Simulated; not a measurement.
in.yaml

```yaml
crystal:
  periodic: [false, false, false]
  atoms:
    - {symbol: As, position_ang: [0.002086, 0.003383, -0.035451]}
    - {symbol: H, position_ang: [1.261199, 0.017358, 0.818932]}
    - {symbol: H, position_ang: [-0.646952, 1.090185, 0.809026]}
    - {symbol: H, position_ang: [-0.769307, -1.359005, 1.007149]}
basis:
  gaussian: {orbitals: 6-31G}
correlation: {active_space: {ras: {orbitals: [4, 0, 17], electrons: 5, max_holes: 2, max_particles: 2}, fixed_orbitals: true}}
```

```sh
$ dft run in.yaml --threads 1 --pin off --events-out ev --progress --plain --max-ram 2393MiB
```

(1) One thing in this input was set wrong on purpose, beside settings that are merely unusual. What is the gravest fault, and what does the program do?

Answers

(1) Electron count of the space is wrong. How the run ends: stopped by an error.
```
349 factors; integrals over basis functions are off by at most 2.9e-4 eV
mean field evaluation 1: about -60831.5157 eV, gradient 7.4e0 eV
mean field evaluation 2: about -60831.5505 eV, gradient 7.5e0 eV
mean field evaluation 4: about -60831.8586 eV, gradient 4.2e-1 eV
mean field evaluation 8: about -60831.8598 eV, gradient 3.5e-4 eV
mean field -60831.85976614 eV, -2235.5296130902 hartree, gradient 3.1e-6 eV, S^2 0.000000; 0 other end points of the search recorded, 0 dependent functions left out
reference -60831.85976614 eV, -2235.5296130902 hartree; 18, 18 occupied and 17, 17 virtual orbitals, 349 factors
Error: 5 electrons in 21 orbitals form no window around the highest filled level of the reference
```

Cost: the run behind this (4 atoms in its input) lasted 0.24 s of wall time on one thread of Arm Neoverse V2. The host was shared, and the program was a development build.
